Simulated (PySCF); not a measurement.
Curvature of the energy in the electron number along the noble gases

Calculated with PySCF 2.14, in aug-cc-pVTZ-DK, spin-free X2C, aug-cc-pV(T+d)Z, non-relativistic, aug-cc-pVTZ-DK3, spin-free X2C, aug-cc-pVTZ-PP with ECP60MDF, ECP: one orbital is emptied in steps, and each cell gives the departure of E from the straight line at half an electron, in eV (from a cubic fit). The exact functional gives zero.

```json
{"species": "Ne", "orbital": "2p beta", "LDA": "-2.21", "PBE": "-2.11", "r2SCAN": "-1.85", "PBE0": "-1.38", "BHandHLYP": "-0.68", "LC-wPBE": "-0.76", "wB97X": "-0.74", "UHF": "0.78"}
{"species": "Kr", "orbital": "4p beta", "LDA": "-1.25", "PBE": "-1.20", "r2SCAN": "-1.10", "PBE0": "-0.83", "BHandHLYP": "-0.49", "LC-wPBE": "-0.12", "wB97X": "-0.22", "UHF": "0.28"}
{"species": "Xe", "orbital": "5p beta", "LDA": "-1.07", "PBE": "-1.03", "r2SCAN": "-0.94", "PBE0": "-0.72", "BHandHLYP": "-0.44", "LC-wPBE": "-0.04", "wB97X": "-0.15", "UHF": "0.22"}
{"species": "Rn", "orbital": "6p beta", "LDA": "-1.02", "PBE": "-0.98", "r2SCAN": "-0.89", "PBE0": "-0.69", "BHandHLYP": "-0.42", "LC-wPBE": "-0.02", "wB97X": "-0.15", "UHF": "0.20"}
```

Task: Estimate the missing row, Ar.

Result: The calculation gives LDA -1.41; PBE -1.36; r2SCAN -1.23; PBE0 -0.94; BHandHLYP -0.53; LC-wPBE -0.20; wB97X -0.30; UHF 0.35.

Task: How does the mean departure depend on the functional?

Result: LDA -1.39 eV; PBE -1.34 eV; r2SCAN -1.20 eV; PBE0 -0.91 eV; BHandHLYP -0.51 eV; LC-wPBE -0.23 eV; wB97X -0.31 eV; UHF 0.37 eV. Semilocal functionals are convex (delocalisation error), Hartree-Fock is concave or straight, and exact exchange removes curvature roughly in proportion to its share, so among the functionals the range-separated hybrids usually come closest to zero.

No spin-orbit coupling is included.

Cost: 40 timed runs behind this took 0.27 to 20 s of wall time each (median 3.5 s), on one thread of Arm Neoverse V1 or Arm Neoverse V2. The hosts were shared with other jobs.
